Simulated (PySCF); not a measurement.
## Structure from NMR data

Molecular formula: C5H6O. Simulated spectra:

1H NMR (600 MHz, computed): δ 7.46 (t, J = 1.9 Hz, 1H), 7.33 (quint, J = 1.5 Hz, 1H), 6.56 (d, J = 2.2 Hz, 1H), 2.27 (d, J = 1.5 Hz, 3H).

13C{1H} NMR (computed): δ 148.1 (CH), 144.0 (CH), 127.7 (C), 118.7 (CH), 12.2 (CH3).

- NMR shieldings at PBE0/pcSseg-1/GIAO
- B3LYP/pcJ-1 coupling constants (without the spin–dipole term)
- geometry: GFN2-xTB
- program: PySCF 2.14.0 with density-fitted response routines
- rapidly exchanging positions averaged, one conformer, non-relativistic Hamiltonian, gas phase

Shifts are taken against calculated references (same method and geometry level): 1H (σref 31.72), 13C (σref 186.93) vs TMS.

Problem. Which candidate is it?
A. O=C1C=CCC1
B. Cc1ccoc1
C. C#C/C=C/CO

Solution. B. 

1. The formula gives 3 degrees of unsaturation (1 ring in the answer).
2. 5 carbon signals for 5 carbons: no two carbons are equivalent.
3. Carbon types of the structure: 1 × C, 3 × CH, 1 × CH3, which accounts for all hydrogens.
4. δC 148.1, 144.0: aromatic CH next to the ring oxygen.
5. δC 127.7: substituted aromatic carbon.
6. δC 118.7: aromatic CH.
7. δC 12.2: methyl carbon on an aromatic ring; aliphatic region, no heteroatom directly attached.
8. δH 6.56: hydrogen on an aromatic CH; aromatic region.

The others: O=C1C=CCC1 has carbons computed at 210.9, 172.9, 142.4, 35.6, 32.6, with a different DEPT pattern; C#C/C=C/CO has carbons computed at 155.8, 116.7, 88.7, 86.3, 70.0, with a different DEPT pattern.

Splittings below 1 Hz are ignored in the labels, and close J values are merged. Unscaled 3J(H,H) at this level run about 10 % above measured values. Shifts are as computed. Against solution values, carbons near 30 ppm lie about +3 ppm off and those near 130 ppm about +5 ppm. Of 1211 compounds with measured shifts, 218 miss one by over three times the rms of a fit or turn the order of signals round; such compounds aren't used in these exercises.

Wall-clock times with 12 atoms in the input: PBE0/pcSseg-1 NMR shielding (3 runs), 12 to 23 s each; B3LYP/pcJ-1 indirect spin-spin coupling, 22 s. They ran on one thread of Arm Neoverse N1 (where recorded). This isn't a like-for-like benchmark. Some hosts were shared with other jobs, which can slow a run.
